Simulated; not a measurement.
Born–Oppenheimer molecular dynamics of BClH4O (7 atoms, charge 0, multiplicity 1). It starts at the highest image of a converged band, a first-order saddle point between two minima.

Method: RKS PBE-D4/6-31G*.

```json
{"ensemble": "NVE (velocity Verlet)", "time step": "0.5 fs", "steps asked": "200", "starting velocities drawn for": "300 K", "seed": "10005"}
```

Frames 2.5 fs apart, positions in Å.

Velocities at 0 fs (Å/ps):

```
B -4.46 2.92 1.54
Cl 0.65 -1.19 1.39
O 4.34 -1.60 -0.95
H -0.56 -1.49 -2.88
H -20.79 2.17 -22.14
H -9.39 -1.37 -16.80
H -13.07 36.59 -8.66
```

```xyz
7
Properties=species:S:1:pos:R:3 time_fs=0 energy_less_start_eV=0.000 T=300
B 0.079 0.240 0.028
Cl 0.054 -0.184 2.192
O 1.321 0.052 -0.516
H 1.379 -0.819 -0.952
H -0.975 -0.205 -0.327
H -0.056 1.531 0.282
H 0.035 1.103 1.180
7
Properties=species:S:1:pos:R:3 time_fs=2.5 energy_less_start_eV=0.054 T=218
B 0.068 0.247 0.031
Cl 0.056 -0.187 2.195
O 1.332 0.048 -0.519
H 1.377 -0.823 -0.959
H -1.018 -0.195 -0.378
H -0.079 1.532 0.242
H 0.003 1.190 1.155
7
Properties=species:S:1:pos:R:3 time_fs=5 energy_less_start_eV=0.088 T=165
B 0.057 0.249 0.034
Cl 0.057 -0.189 2.198
O 1.339 0.045 -0.519
H 1.373 -0.824 -0.964
H -1.018 -0.167 -0.409
H -0.104 1.552 0.214
H -0.025 1.255 1.113
7
Properties=species:S:1:pos:R:3 time_fs=7.5 energy_less_start_eV=0.063 T=202
B 0.050 0.246 0.036
Cl 0.058 -0.191 2.199
O 1.342 0.043 -0.518
H 1.365 -0.823 -0.969
H -0.983 -0.123 -0.417
H -0.127 1.594 0.203
H -0.045 1.293 1.041
7
Properties=species:S:1:pos:R:3 time_fs=10 energy_less_start_eV=0.051 T=222
B 0.053 0.238 0.042
Cl 0.059 -0.192 2.199
O 1.339 0.044 -0.514
H 1.352 -0.818 -0.975
H -0.963 -0.082 -0.423
H -0.146 1.650 0.195
H -0.056 1.317 0.953
7
Properties=species:S:1:pos:R:3 time_fs=12.5 energy_less_start_eV=-0.003 T=305
B 0.067 0.226 0.052
Cl 0.060 -0.194 2.196
O 1.331 0.046 -0.508
H 1.338 -0.807 -0.983
H -0.987 -0.055 -0.439
H -0.159 1.712 0.163
H -0.056 1.347 0.883
7
Properties=species:S:1:pos:R:3 time_fs=15 energy_less_start_eV=-0.049 T=377
B 0.086 0.209 0.067
Cl 0.061 -0.194 2.191
O 1.320 0.050 -0.500
H 1.324 -0.791 -0.996
H -1.014 -0.037 -0.449
H -0.162 1.767 0.109
H -0.045 1.403 0.842
7
Properties=species:S:1:pos:R:3 time_fs=17.5 energy_less_start_eV=-0.151 T=534
B 0.100 0.189 0.088
Cl 0.061 -0.195 2.184
O 1.308 0.054 -0.491
H 1.314 -0.769 -1.015
H -1.000 -0.020 -0.433
H -0.152 1.800 0.064
H -0.031 1.501 0.803
7
Properties=species:S:1:pos:R:3 time_fs=20 energy_less_start_eV=-0.294 T=756
B 0.106 0.164 0.118
Cl 0.061 -0.194 2.173
O 1.298 0.058 -0.483
H 1.310 -0.741 -1.045
H -0.953 -0.009 -0.392
H -0.132 1.824 0.031
H -0.013 1.631 0.760
7
Properties=species:S:1:pos:R:3 time_fs=22.5 energy_less_start_eV=-0.457 T=1008
B 0.108 0.138 0.160
Cl 0.061 -0.194 2.159
O 1.291 0.060 -0.476
H 1.310 -0.703 -1.085
H -0.924 -0.011 -0.351
H -0.111 1.861 -0.019
H 0.010 1.775 0.737
7
Properties=species:S:1:pos:R:3 time_fs=25 energy_less_start_eV=-0.688 T=1366
B 0.110 0.108 0.214
Cl 0.062 -0.192 2.142
O 1.288 0.062 -0.469
H 1.307 -0.651 -1.135
H -0.950 -0.026 -0.322
H -0.089 1.914 -0.062
H 0.032 1.931 0.707
7
Properties=species:S:1:pos:R:3 time_fs=27.5 energy_less_start_eV=-0.886 T=1672
B 0.112 0.073 0.276
Cl 0.063 -0.190 2.121
O 1.286 0.062 -0.459
H 1.294 -0.584 -1.194
H -0.991 -0.046 -0.289
H -0.065 1.987 -0.077
H 0.048 2.099 0.650
```

Of the whole run (100 fs, mean temperature of the second half 1837 K): The conserved energy stayed within 0.25 meV per atom of its start (net change 0.056 meV per atom), so the integration is sound. The kinetic energy rose, since the run started high on the potential surface and went downhill. It ends in pieces (BClH2O + H2), so much of that is their flight and rotation, not heat. A run of 0.1 ps of so small a system gives no equilibrium averages. The orbitals stay closed-shell, which can raise the energy where a bond breaks towards radicals; this wasn't checked here.

Time of the run: 3.9 min on 1 thread of Arm Neoverse V1 (shared host), peak memory 0.098 GiB.
